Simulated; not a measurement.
**Molecular dynamics of CH2ClFO2**

Input file:

```yaml
crystal:
  periodic: [false, false, false]
  atoms:
    - { symbol: O, position_ang: [-1.046805, 0.086345, 0.615312] }
    - { symbol: C, position_ang: [-0.057709, -0.095939, -0.313151] }
    - { symbol: O, position_ang: [1.209202, -0.105214, 0.213399] }
    - { symbol: F, position_ang: [-0.343891, -1.266903, -0.921747] }
    - { symbol: Cl, position_ang: [-0.056324, 1.218802, -1.57125] }
    - { symbol: H, position_ang: [-0.874528, 0.92814, 1.069554] }
    - { symbol: H, position_ang: [1.231355, -0.833131, 0.862082] }
basis:
  gaussian: { orbitals: "6-31G*" }
hamiltonian:
  xc: b3lyp
  dispersion: d4
md:
  timestep: 0.5
  n_steps: 150
  ensemble: nvt_langevin
  temperature: 700.0
  initial_velocities: maxwell_boltzmann
  seed: 371447
  friction: 0.01
scf:
  lower_state_search: "off"
```

Command:

```bash
$ dft run input.yaml --threads 1 --pin off --max-ram 2048MiB --backend cpu --events-out ev --progress --plain --runs-dir out
```

It starts from a relaxed structure.

Output, in part (step lines, the closing report, with atoms numbered from 0):

```
md step     0: t =     0.00 fs  T =   600.0 K  F+E_penalty+E_count = -20402.77083514 eV  E_kin = 0.542892 eV  (14 SCF iters)
[... lines left out ...]
Total energy: -20402.51761622 eV, -749.7786930730 hartree
Atom 0 at    -1.287798    -0.067723     0.273714 Å, force    -0.514131    -0.813422    -0.172272 eV/Å
Atom 1 at    -0.157875    -0.186420    -0.455502 Å, force     0.448086     0.911213     0.387684 eV/Å
Atom 2 at     0.881613    -0.163275     0.368977 Å, force     2.518234    -0.815334     1.575245 eV/Å
Atom 3 at    -0.149520    -1.317034    -1.145393 Å, force    -0.472737    -0.788762    -0.971815 eV/Å
Atom 4 at     0.096524     1.266364    -1.630677 Å, force    -0.526621    -0.218060    -0.222131 eV/Å
Atom 5 at    -1.707464     0.788265     0.240844 Å, force    -0.046003     0.748317    -0.307441 eV/Å
Atom 6 at     1.628790    -0.806223     0.175166 Å, force    -1.406828     0.976047    -0.289269 eV/Å
Dipole moment:     0.081080    -0.086044     0.156978 e Å
```

The steps, from the saved trajectory:

```
time (fs)  T (K)  potential energy less start (eV)
      0.0    600                             0.000
      2.5    470                             0.074
      5.0    473                             0.159
      7.5    389                             0.252
     10.0    294                             0.307
     12.5    370                             0.282
     15.0    400                             0.294
     17.5    320                             0.256
     20.0    298                             0.282
     22.5    323                             0.251
     25.0    356                             0.251
     27.5    434                             0.205
     30.0    466                             0.217
     32.5    479                             0.281
     35.0    484                             0.264
     37.5    477                             0.255
     40.0    551                             0.140
     42.5    530                             0.179
     45.0    435                             0.233
     47.5    375                             0.313
     50.0    434                             0.297
     52.5    535                             0.281
     55.0    419                             0.370
     57.5    379                             0.396
     60.0    308                             0.471
     62.5    380                             0.446
     65.0    389                             0.394
     67.5    546                             0.318
     70.0    650                             0.192
     72.5    655                             0.250
     75.0    604                             0.253
```

The run went to its last step. The mean temperature of the second half is 31 % below the set value. A run of 0.075 ps of so small a system gives no equilibrium averages.

The same pairs are bonded in the first frame and the last. Pairs count as bonded within 1.25 times the sum of covalent radii (0.12 Å more for H–H).

Last frame:

```xyz
7
Properties=species:S:1:pos:R:3
O -1.288 -0.068 0.274
C -0.158 -0.186 -0.456
O 0.882 -0.163 0.369
F -0.149 -1.317 -1.145
Cl 0.097 1.266 -1.631
H -1.708 0.788 0.241
H 1.629 -0.806 0.175
```

Run time: 4.7 min on 1 thread of Arm Neoverse V2, on a shared host, peak memory 0.14 GiB.
